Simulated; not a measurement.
Trial structure: Hydrogen isocyanide (intended: SMILES [C-]#[NH+]), bond C1-N2 stretched by 0.9 A.

```xyz
3

C      1.6880     0.2357     0.0277
N     -0.3514    -0.0412    -0.0048
H     -1.3365    -0.1945    -0.0228
```
Charge 0, spin multiplicity 1.

Level of theory: frozen-core CCSD(T)/def2-TZVP, restricted.

The run did not converge; its last values are not results. Cause: geometry relaxation stalled after 59 steps at max|allowed force component| = 2.72e1 eV/Å: a line search along the steepest descent rejected every trial down to a displacement of 9.8e-6 Å, where the energy changed by +7.93e0 eV against the -4.87e-4 eV the forces predict. With the bond stretched this far the restricted single-determinant reference is poor (T1 diagnostic 0.32), and the coupled-cluster equations may have more than one solution.

It made 59 energy evaluations.
